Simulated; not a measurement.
Program: an electronic-structure code.

Input:

```yaml
crystal:
  periodic: [false, false, false]
  atoms:
    - { symbol: Si, position_ang: [0.214132, 0.037082, -0.031485] }
    - { symbol: Cl, position_ang: [0.226694, -0.144988, 2.056048] }
    - { symbol: H, position_ang: [1.682208, 0.04399, -0.375404] }
    - { symbol: H, position_ang: [-0.385455, 1.338133, -0.454873] }
    - { symbol: H, position_ang: [-0.386434, -1.179151, -0.669928] }
    - { symbol: O, position_ang: [-2.405755, 0.04738, 0.701587] }
    - { symbol: H, position_ang: [-2.631553, -0.902688, 0.66159] }
    - { symbol: H, position_ang: [-1.970836, 0.130542, 1.580166] }
basis:
  gaussian: { orbitals: def2-SVP }
hamiltonian:
  xc: lda
neb:
  order_check: false
  images: 4
  f_tol: 0.03
  max_iterations: 8
  climbing: false
  final_atoms:
    - { symbol: Si, position_ang: [-0.34333412, -0.07297058, -0.41074014] }
    - { symbol: Cl, position_ang: [-0.39424495, 0.78966977, 2.87844903] }
    - { symbol: H, position_ang: [0.86725285, -0.79565929, 0.11012478] }
    - { symbol: H, position_ang: [-0.15487663, 1.4096964, -0.39722858] }
    - { symbol: H, position_ang: [-0.64856782, -0.56121081, -1.80254869] }
    - { symbol: O, position_ang: [-1.708077, -0.3628202, 0.55486373] }
    - { symbol: H, position_ang: [-2.05637363, -1.2750778, 0.56623243] }
    - { symbol: H, position_ang: [-1.2187777, 0.23867252, 1.96854845] }
  initial_path:
    images:
      - { positions_ang: [[0.214132, 0.037082, -0.031485], [0.226694, -0.144988, 2.056048], [1.682208, 0.04399, -0.375404], [-0.385455, 1.338133, -0.454873], [-0.386434, -1.179151, -0.669928], [-2.405755, 0.04738, 0.701587], [-2.631553, -0.902688, 0.66159], [-1.970836, 0.130542, 1.580166]] }
      - { positions_ang: [[0.12972505, 0.02653445, -0.01599892], [0.127596, -0.08639651, 2.22846693], [1.56311361, 0.03849615, -0.41142744], [-0.50933155, 1.28086221, -0.4654824], [-0.49760803, -1.18254253, -0.59793969], [-2.19614209, 0.02210346, 0.66619151], [-2.54415221, -0.80175342, 0.4106459], [-1.73019979, 0.07299619, 1.6532451]] }
      - { positions_ang: [[0.0453181, 0.01598691, -0.00051283], [0.02849799, -0.02780503, 2.40088586], [1.44401923, 0.03300229, -0.44745088], [-0.6332081, 1.22359142, -0.4760918], [-0.60878206, -1.18593406, -0.52595138], [-1.98652918, -0.00317308, 0.63079603], [-2.45675141, -0.70081883, 0.1597018], [-1.48956357, 0.01545038, 1.72632421]] }
      - { positions_ang: [[-0.06617512, -0.00602361, -0.07636386], [-0.0956898, 0.15912653, 2.56536606], [1.2810282, -0.13492756, -0.35034512], [-0.58709242, 1.2379041, -0.46456292], [-0.66120882, -1.06234602, -0.75247552], [-1.84699358, -0.08521312, 0.60145137], [-2.34171554, -0.77529679, 0.14063028], [-1.33915191, 0.03707648, 1.8040007]] }
      - { positions_ang: [[-0.20475462, -0.03949709, -0.243552], [-0.24496737, 0.47439815, 2.72190755], [1.07414052, -0.46529342, -0.12011017], [-0.37098453, 1.32380025, -0.43089575], [-0.65488832, -0.81177842, -1.27751211], [-1.77753529, -0.22401666, 0.57815755], [-2.19904459, -1.0251873, 0.35343136], [-1.27896481, 0.1378745, 1.88627457]] }
      - { positions_ang: [[-0.34333412, -0.07297058, -0.41074014], [-0.39424495, 0.78966977, 2.87844903], [0.86725285, -0.79565929, 0.11012478], [-0.15487663, 1.4096964, -0.39722858], [-0.64856782, -0.56121081, -1.80254869], [-1.708077, -0.3628202, 0.55486373], [-2.05637363, -1.2750778, 0.56623243], [-1.2187777, 0.23867252, 1.96854845]] }
  n_images: 5
```

Run as:

```bash
$ dft run input.yaml --threads 1 --pin off --max-ram 2048MiB --backend cpu --events-out ev --progress --plain --runs-dir out
```

What does the program answer?

The program refused the input.

```
Error: YAML parse error: error: line 39 column 3: unknown field `n_images`, expected one of images, spring, climbing, order_check, relax_end_points, f_tol, exx_force_gate, max_iterations, max_displacement, density_extrapolation, optimiser, initial_path, freeze_fraction, magnetization_jump, magnetization_bend, levels_near_fermi, parallel_images, constraints, final_atoms
  --> <input>:39:3
   |
37 |       - { positions_ang: [[-0.20475462, -0.03949709, -0.243552], [-…
38 |       - { positions_ang: [[-0.34333412, -0.07297058, -0.41074014], …
39 |   n_images: 5
   |   ^ unknown field `n_images`, expected one of images, spring, climbing, order_check, relax_end_points, f_tol, exx_force_gate, max_iterations, max_displacement, density_extrapolation, optimiser, initial_path, freeze_fraction, magnetization_jump, magnetization_bend, levels_near_fermi, parallel_images, constraints, final_atoms
```

The LDA/def2-SVP path search behind this (8 atoms in its input) lasted 0.02 s of wall time on one thread of Arm Neoverse V1. The host was shared, and the program was a development build.
